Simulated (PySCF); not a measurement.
Match the calculated data to a structure.

All candidates are C4H7NO.

| technique | computed result |
| --- | --- |
| UV, strongest line | among the 6 lowest singlet transitions: S3 at 7.91 eV (157 nm, f = 0.014) [TDDFT CAM-B3LYP/def2-SVPD] |
| Rotational structure | rotational constants A, B, C: 4.393, 3.359, 2.042 GHz [PBE0-D3(BJ)/def2-SVP] |
| Dipole | 3.35 D [CAM-B3LYP/def2-SVPD] |
| Polarisability | 57.3 au [CAM-B3LYP/def2-SVPD] |
| UV, first state | lowest singlet excitation: 7.43 eV (167 nm, f = 0.003) [TDDFT CAM-B3LYP/def2-SVPD] |

The electronic properties come from PySCF, for the isolated species, density fitting. Levels stand in brackets. Isolated species at its PBE0-D3(BJ)/def2-SVP geometry (one conformer only).

**Question.** Which candidate is it?
A. `NC(=O)C1CC1` (cyclopropanecarboxamide)
B. `CO[C@@H](C)C#N` ((2S)-2-methoxypropanenitrile)
C. `C=CC(=O)NC` (N-methylacrylamide)

**Answer.** B. It is `CO[C@@H](C)C#N`. Numbering: `[CH3:1][O:2][C@@H:3]([CH3:4])[C:5]#[N:6]`. Its formula, C4H7NO, gives 2 degrees of unsaturation: 0 rings and 2 π bonds in the structure found. The optimised geometry has point group C1 and is an asymmetric top.

The others, at the same levels:
- `NC(=O)C1CC1` fails: its computed lowest singlet excitation is 5.87 eV (211 nm, f = 0.000) (against 7.43 eV), rotational constant A is 7.504 GHz (against 4.393 GHz) and smallest rotational constant is 2.380 GHz (against 2.042 GHz).
- `C=CC(=O)NC` fails: its computed lowest singlet excitation is 4.90 eV (253 nm, f = 0.000) (against 7.43 eV), static isotropic polarisability is 62.7 au (against 57.3 au) and rotational constant A is 10.138 GHz (against 4.393 GHz).

Each candidate is one conformer, not necessarily the lowest. The conformers computed, where there is a choice (atom-mapped SMILES and torsion angles):
- `[CH3:1][O:2][C@@H:3]([CH3:4])[C:5]#[N:6]`: C1–O2–C3–C4 172°
- `[NH2:1][C:2](=[O:3])[CH:4]1[CH2:5][CH2:6]1`: N1–C2–C4–C5 147°, H–N1–C2–O3 1°, H–N1–C2–O3 179°
- `[CH2:1]=[CH:2][C:3](=[O:4])[NH:5][CH3:6]`: C1–C2–C3–O4 0°, C2–C3–N5–C6 180°

Wall time of the runs with 13 atoms in the input: PBE0-D3(BJ)/def2-SVP geometry optimisation (3 runs), 29 to 47 s each; TDDFT CAM-B3LYP/def2-SVPD (3 runs), 27 s to 2.3 min each. They ran on one thread of AMD EPYC 9R45 or Arm Neoverse V1 (where recorded). The times give a sense of scale, and aren't a controlled comparison. Some hosts were shared, so the times are rough.
